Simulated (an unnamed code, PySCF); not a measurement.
System: C₂H₄N, charge 0, doublet. C2H4N (SMILES [CH]1CN1, doublet).
B3LYP-D3(BJ)/def2-TZVP minimum from the unnamed code:
```
C
H 1 1.0833
H 1 1.0868 2 114.94
C 1 1.4618 2 120.74 3 -154.50
H 4 1.0822 1 130.72 2 143.09
N 4 1.3905 5 126.76 1 -83.72
H 6 1.0168 4 117.12 5 15.52
```
Charge 0, spin multiplicity 2.

Atomisation energy term by term, kcal/mol (programs: the unnamed code). Radicals and triplets start from unrestricted determinants; spin-orbit coupling is neglected. Cores are frozen in correlated methods. Rows without X2C or -DK are non-relativistic. CBS(X,Y): correlation extrapolated as X^-3, Hartree-Fock from the larger set. A bracket is a step between two methods taken in the basis named. 'core' is core correlation in cc-pwCVTZ, 'X2C' scalar relativity in cc-pVTZ-DK, both at CCSD(T). Where a partner has so few electrons that a lower coupled-cluster level is exact, that level stands in.

```
term                                                          basis  kcal/mol
-----------------------  ------------------------------------------  --------
Hartree-Fock                                                cc-pVQZ    419.42
CCSD correlation                               CBS(cc-pVTZ,cc-pVQZ)    174.33
(T)                                            CBS(cc-pVTZ,cc-pVQZ)     11.82
CCSDT(Q) - CCSD(T)                                          cc-pVDZ      0.62
core correlation                                          cc-pwCVTZ      2.75
scalar relativity                                   X2C, cc-pVTZ-DK     -0.59
minus zero-point energy  Hessian by PySCF at B3LYP-D3(BJ)/def2-TZVP    -35.17
sum: D0                                                                 573.2
```
